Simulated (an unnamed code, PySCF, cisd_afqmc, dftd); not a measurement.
Reaction: SiO (SMILES [Si-]#[O+]) → SiO+ (parent SMILES [Si-]#[O+], doublet) + e-
Each species at its own B3LYP-D3(BJ)/def2-TZVP minimum (unnamed code).

Wanted: adiabatic ionisation energy (0 K, zero-point energies from PySCF's Hessians at B3LYP-D3(BJ)/def2-TZVP), in eV. Open shells are spin-unrestricted; no spin-orbit coupling. Correlated methods leave the cores frozen. Rows without X2C or -DK are non-relativistic. The Monte Carlo rows (phaseless AFQMC, CISD trial, step 0.005/hartree) carry one-sigma bars that omit the constraint's bias. Outlying blocks are dropped, and bars are widened where a walk drifts. Over all cases where full CI ran beside it in this data, AFQMC minus full CI had a median of +0.1 mEh and passed +0.4 mEh in a tenth of the cases. CBS(X,Y): correlation extrapolated as X^-3, Hartree-Fock from the larger set (Q,5: extrapolated as (X+1)exp(-9√X)). A bracket is a step between two methods taken in the basis named. Functionals run without relativity, which enters their misses. Double hybrids freeze cores in their MP2 part. '+ core + X2C': CCSD(T) terms for core correlation (cc-pwCVTZ, 1s frozen past Ne) and scalar relativity (cc-pVTZ-DK). The T1 diagnostic of OSi ([O+]#[Si-], singlet) reaches 0.030 in the sets run; that of the cation is 0.077 in cc-pV(Q+d)Z, a warning for CCSD and CCSD(T) too. The UHF reference of OSi+ (parent SMILES [O+]#[Si-], doublet) is spin-contaminated (<S^2> up to 0.05 over the pure value in the sets run). The determinant of OSi+ (parent SMILES [O+]#[Si-], doublet) is a saddle point of the SCF energy; a lower one exists, which strains HF and MP2.

Measured: 11.49 eV (CCCBDB table in ASE).

| level | program | adiabatic ionisation energy (eV) | error against that value |
|---|---|---|---|
| HF/cc-pV(D+d)Z | unnamed code | 10.40 | -1.09 |
| HF/cc-pV(5+d)Z | unnamed code | 10.38 | -1.11 |
| PBE-D4/def2-TZVPD | unnamed code + dftd4 | 11.30 | -0.19 |
| PBE/def2-TZVPD | unnamed code | 11.29 | -0.20 |
| r2SCAN/def2-TZVPD | unnamed code | 11.33 | -0.16 |
| r2SCANh/def2-TZVPD | unnamed code | 11.37 | -0.12 |
| B2GP-PLYP-D4/def2-TZVPD | unnamed code + dftd4 | 11.99 | 0.50 |
| B2GP-PLYP/def2-TZVPD | unnamed code | 11.99 | 0.50 |
| MP2/cc-pV(Q+d)Z | unnamed code | 12.22 | 0.73 |
| MP2/cc-pV(5+d)Z | unnamed code | 12.27 | 0.78 |
| CCSD/CBS(cc-pV(T+d)Z,cc-pV(Q+d)Z) | unnamed code | 11.53 | 0.04 |
| CCSDT(Q)/cc-pV(D+d)Z | unnamed code | 11.16 | -0.33 |
| CCSDTQ/cc-pV(D+d)Z | unnamed code | 11.17 | -0.32 |
| AFQMC/CISD/cc-pV(T+d)Z | cisd_afqmc | 11.46 ± 0.02 | -0.03 |
| CCSD(T)/CBS(cc-pV(Q+d)Z,cc-pV(5+d)Z) + [AFQMC/CISD - CCSD(T)]/cc-pV(D+d)Z + core + X2C | unnamed code + cisd_afqmc | 11.67 ± 0.02 | 0.18 |
| CCSD(T)/CBS(cc-pV(Q+d)Z,cc-pV(5+d)Z) + [CCSDT(Q) - CCSD(T)]/cc-pV(Q+d)Z + [CCSDTQ - CCSDT(Q)]/cc-pV(D+d)Z + core + X2C | unnamed code | 11.57 | 0.08 |
